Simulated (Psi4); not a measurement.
# UHSE06/6-311+G(d,p) run of C2H7Si (SMILES C[SiH]C)

What is the vertical ionisation energy of C2H7Si at UHSE06/6-311+G**? The job is set up through a Python script.

Program for the calculation: Psi4 1.11.

1 further run of the same task is left out (set aside as unsound or not needed).

## (1) The molecule

The species is C2H7Si (10 atoms), meant as a doublet with charge 0. SMILES: `C[SiH]C`. The coordinates come from a PBE0-D4/def2-TZVP relaxation.

Bond lengths: C1–Si2 1.877 Å, Si2–C3 1.877 Å, C1–H4 1.095 Å, C1–H5 1.092 Å, C1–H6 1.092 Å, Si2–H7 1.495 Å, C3–H8 1.092 Å, C3–H9 1.092 Å, C3–H10 1.095 Å. Some angles: C1–Si2–C3 111.8°, C1–Si2–H7 110.2°, C3–Si2–H7 110.2°, Si2–C1–H4 110.5°, Si2–C1–H5 111.1°, Si2–C1–H6 111.0°, Si2–C3–H8 111.0°, Si2–C3–H9 111.1°, Si2–C3–H10 110.5°, H4–C1–H5 108.0°.

## (2) Energy and forces at UHSE06/6-311+G(d,p)

File job.py:

```python
import psi4

psi4.set_memory(1600000000)
psi4.set_num_threads(1)
psi4.core.set_output_file('output.dat', False)

molecule = psi4.geometry("""
0 2
C     -1.065300     0.729000    -0.876200
Si     0.579500     0.676400     0.026300
C      0.745000    -0.863300     1.086800
H     -1.173700    -0.143700    -1.529000
H     -1.145400     1.625300    -1.494500
H     -1.899100     0.727900    -0.170400
H      1.707100     0.752000    -0.952200
H     -0.043500    -0.905000     1.841800
H      1.708100    -0.884600     1.600600
H      0.670300    -1.765000     0.469600
symmetry c1
no_reorient
no_com
""")

options = {'reference': 'uks', 'puream': True, 'e_convergence': 1e-09, 'd_convergence': 1e-08, 'scf_type': 'pk', 'dft_radial_points': 99, 'dft_spherical_points': 590, 'maxiter': 100}
psi4.set_options(options)

result = psi4.gradient("hse06/6-311+G**", molecule=molecule)
print('gradient / Eh bohr^-1')
print(result.np.round(6))
for k, v in sorted(psi4.core.scalar_variables().items()):
    print(f'{k:45s} {v:18.10f}')
```

The run is started by

```sh
$ python job.py
```

output.dat, shortened:

```text
[...]
  Running in c1 symmetry.
[...]
  Nuclear repulsion =  105.428084828156145
[...]
  Multiplicity = 2
[...]
  Nalpha       = 17
  Nbeta        = 16
[...]
    Number of basis functions: 116
[...]
   @UKS iter   1:  -369.18426211673426   -1.66750e-01   8.93749e-03 DIIS/ADIIS
[...]
   @UKS iter  13:  -369.70643833317297   -9.66338e-13   2.47074e-09 DIIS
[...]
   @S^2 Observed:                7.518537826E-01
[...]
    Orbital Energies [Eh]
    ---------------------
    Alpha Occupied:
       1A    -66.219836     2A    -10.192061     3A    -10.192055
       4A     -5.300687     5A     -3.639059     6A     -3.632873
       7A     -3.632529     8A     -0.717779     9A     -0.692189
      10A     -0.485274    11A     -0.415754    12A     -0.413927
      13A     -0.397506    14A     -0.396618    15A     -0.319122
      16A     -0.314419    17A     -0.189169
    Alpha Virtual:
      18A     -0.008504    19A      0.003716    20A      0.021584
      21A      0.029001    22A      0.048736    23A      0.058115
      24A      0.058523    25A      0.067091    26A      0.076965
[...]
  @UKS Final Energy:  -369.70643833317297
   => Energetics <=
    Nuclear Repulsion Energy =            105.4280848281561447
    One-Electron Energy =                -717.3066907448582015
    Two-Electron Energy =                 268.5610453851421084
    DFT Exchange-Correlation Energy =     -26.3888778016129741
    Empirical Dispersion Energy =           0.0000000000000000
    VV10 Nonlocal Energy =                  0.0000000000000000
    Total Energy =                       -369.7064383331729687
[...]
 Multipole Moments:
 ------------------------------------------------------------------------------------
     Multipole            Electronic (a.u.)      Nuclear  (a.u.)        Total (a.u.)
 ------------------------------------------------------------------------------------
 L = 1.  Multiply by 2.5417464519 to convert [e a0] to [Debye]
 Dipole X            :        -11.5965597           11.3667026           -0.2298570
 Dipole Y            :        -15.4847458           15.2514126           -0.2333332
 Dipole Z            :         -2.6186134            2.6412702            0.0226568
 Magnitude           :                                                    0.3283169
[...]
  -Total Gradient:
     Atom            X                  Y                   Z
    ------   -----------------  -----------------  -----------------
       1        0.001112385535    -0.000186581584     0.000383444184
       2       -0.001353782338    -0.001556208549    -0.000028672886
       3        0.000005436322     0.000834696488    -0.000860011263
       4        0.000243387860     0.000468966390     0.000531748732
       5        0.000343677658    -0.000486568705     0.000458532955
       6        0.000681856008    -0.000090913934    -0.000163010367
       7       -0.000739916860    -0.000215278280     0.000509835331
       8        0.000260547712     0.000259997102    -0.000567505089
       9       -0.000532202747     0.000266610188    -0.000481378795
      10       -0.000029524360     0.000695766057     0.000216867750
[...]
```

The script printed:

```text
gradient / Eh bohr^-1
[[ 1.112e-03 -1.870e-04  3.830e-04]
 [-1.354e-03 -1.556e-03 -2.900e-05]
 [ 5.000e-06  8.350e-04 -8.600e-04]
 [ 2.430e-04  4.690e-04  5.320e-04]
 [ 3.440e-04 -4.870e-04  4.590e-04]
 [ 6.820e-04 -9.100e-05 -1.630e-04]
 [-7.400e-04 -2.150e-04  5.100e-04]
 [ 2.610e-04  2.600e-04 -5.680e-04]
 [-5.320e-04  2.670e-04 -4.810e-04]
 [-3.000e-05  6.960e-04  2.170e-04]]
CURRENT ENERGY                                   -369.7064383332
CURRENT REFERENCE ENERGY                         -369.7064383332
DD SOLVATION ENERGY                                 0.0000000000
DFT FUNCTIONAL TOTAL ENERGY                      -369.7064383332
DFT TOTAL ENERGY                                 -369.7064383332
DFT VV10 ENERGY                                     0.0000000000
DFT XC ENERGY                                     -26.3888778016
GRID ELECTRONS ALPHA                               17.0000021844
GRID ELECTRONS BETA                                16.0000012606
GRID ELECTRONS TOTAL                               33.0000034450
NUCLEAR REPULSION ENERGY                          105.4280848282
ONE-ELECTRON ENERGY                              -717.3066907449
PCM POLARIZATION ENERGY                             0.0000000000
PE ENERGY                                           0.0000000000
SCF ITERATION ENERGY                             -369.7064383332
SCF ITERATIONS                                     13.0000000000
SCF TOTAL ENERGY                                 -369.7064383332
TWO-ELECTRON ENERGY                               268.5610453851
XC GRID RADIAL POINTS                              99.0000000000
XC GRID SPHERICAL POINTS                          590.0000000000
XC GRID TOTAL POINTS                           556968.0000000000
```

It took 69 s on 1 thread of AMD EPYC 9R45 (Zen 5), shared host; peak memory 0.88 GiB.

## (3) The singlet cation: the energy at HSE06/6-311+G(d,p)

File c2h7si.xyz:

```xyz
10
C2H7Si
C     -1.065300     0.729000    -0.876200
Si     0.579500     0.676400     0.026300
C      0.745000    -0.863300     1.086800
H     -1.173700    -0.143700    -1.529000
H     -1.145400     1.625300    -1.494500
H     -1.899100     0.727900    -0.170400
H      1.707100     0.752000    -0.952200
H     -0.043500    -0.905000     1.841800
H      1.708100    -0.884600     1.600600
H      0.670300    -1.765000     0.469600
```

File job.py:

```python
import psi4

psi4.set_memory(1600000000)
psi4.set_num_threads(1)
psi4.set_output_file('output.dat', False)

with open('c2h7si.xyz') as f:
    atoms = ''.join(f.readlines()[2:])
molecule = psi4.geometry('1 1\n' + atoms + 'symmetry c1\nno_reorient\nno_com')

psi4.set_options({
    'basis': '6-311+G**',
    'puream': True,
    'e_convergence': 1e-09,
    'd_convergence': 1e-08,
    'scf_type': 'pk',
    'dft_radial_points': 99,
    'dft_spherical_points': 590,
})

energy_value = psi4.energy("hse06")
print(f'total energy {energy_value:.8f} hartree = {energy_value * 27.211386:.5f} eV')
for k, v in sorted(psi4.core.scalar_variables().items()):
    print(f'{k:45s} {v:18.10f}')
```

The run is started by

```sh
$ python job.py
```

output.dat, shortened:

```text
[...]
  Running in c1 symmetry.
[...]
  Nuclear repulsion =  105.428084828156145
[...]
  Multiplicity = 1
[...]
  Nalpha       = 16
  Nbeta        = 16
[...]
    Number of basis functions: 116
[...]
   @RKS iter   1:  -368.95027853677823    6.72338e-02   8.49510e-03 DIIS/ADIIS
[...]
   @RKS iter  11:  -369.42207760187307   -9.26548e-12   6.45423e-09 DIIS
[...]
    Orbital Energies [Eh]
    ---------------------
    Doubly Occupied:
       1A    -66.519234     2A    -10.407219     3A    -10.407213
       4A     -5.595288     5A     -3.935468     6A     -3.925415
       7A     -3.924894     8A     -0.932714     9A     -0.901094
      10A     -0.714662    11A     -0.622996    12A     -0.618694
      13A     -0.602601    14A     -0.598964    15A     -0.546129
      16A     -0.535517
[...]
  @RKS Final Energy:  -369.42207760187307
   => Energetics <=
    Nuclear Repulsion Energy =            105.4280848281561447
    One-Electron Energy =                -709.3690630860894544
    Two-Electron Energy =                 260.6671732433417787
    DFT Exchange-Correlation Energy =     -26.1482725872814790
    Empirical Dispersion Energy =           0.0000000000000000
    VV10 Nonlocal Energy =                  0.0000000000000000
    Total Energy =                       -369.4220776018730703
[...]
 Multipole Moments:
 ------------------------------------------------------------------------------------
     Multipole            Electronic (a.u.)      Nuclear  (a.u.)        Total (a.u.)
 ------------------------------------------------------------------------------------
 L = 1.  Multiply by 2.5417464519 to convert [e a0] to [Debye]
 Dipole X            :        -10.8065805           11.3667026            0.5601222
 Dipole Y            :        -14.3225392           15.2514126            0.9288734
 Dipole Z            :         -2.3815907            2.6412702            0.2596795
 Magnitude           :                                                    1.1153368
[...]
```

Standard output:

```text
total energy -369.42207760 hartree = -10052.48675 eV
CURRENT ENERGY                                   -369.4220776019
CURRENT REFERENCE ENERGY                         -369.4220776019
DD SOLVATION ENERGY                                 0.0000000000
DFT FUNCTIONAL TOTAL ENERGY                      -369.4220776019
DFT TOTAL ENERGY                                 -369.4220776019
DFT VV10 ENERGY                                     0.0000000000
DFT XC ENERGY                                     -26.1482725873
GRID ELECTRONS ALPHA                               16.0000009385
GRID ELECTRONS BETA                                16.0000009385
GRID ELECTRONS TOTAL                               32.0000018770
NUCLEAR REPULSION ENERGY                          105.4280848282
ONE-ELECTRON ENERGY                              -709.3690630861
PCM POLARIZATION ENERGY                             0.0000000000
PE ENERGY                                           0.0000000000
SCF ITERATION ENERGY                             -369.4220776019
SCF ITERATIONS                                     11.0000000000
SCF TOTAL ENERGY                                 -369.4220776019
TWO-ELECTRON ENERGY                               260.6671732433
XC GRID RADIAL POINTS                              99.0000000000
XC GRID SPHERICAL POINTS                          590.0000000000
XC GRID TOTAL POINTS                           556968.0000000000
```

It took 35 s on 1 thread of AMD EPYC 9R45 (Zen 5), shared host; peak memory 0.88 GiB.

## (4) Results

At UHSE06/6-311+G**:

| quantity | value |
| --- | --- |
| doublet C2H7Si: total energy | -369.70644 Eh |
| doublet C2H7Si: dipole moment | 0.83 D |
| doublet C2H7Si: HOMO energy (highest over α and β) | -5.15 eV |
| doublet C2H7Si: LUMO energy (lowest over α and β) | -2.17 eV |
| doublet C2H7Si: ⟨S²⟩ | 0.752 |
| doublet C2H7Si: largest force on an atom | 0.106 eV/Å |
| singlet cation: total energy | -369.42208 Eh |
| singlet cation: HOMO energy | -14.57 eV |
| singlet cation: LUMO energy | -10.12 eV |
| singlet cation: HOMO–LUMO gap | 4.45 eV |
| vertical ionisation energy (to the singlet cation) | 7.738 eV |

**Reading.** Removing an electron at fixed nuclei costs 7.74 eV (747 kJ/mol). Only the singlet of the ionised species was computed; a triplet could lie lower.
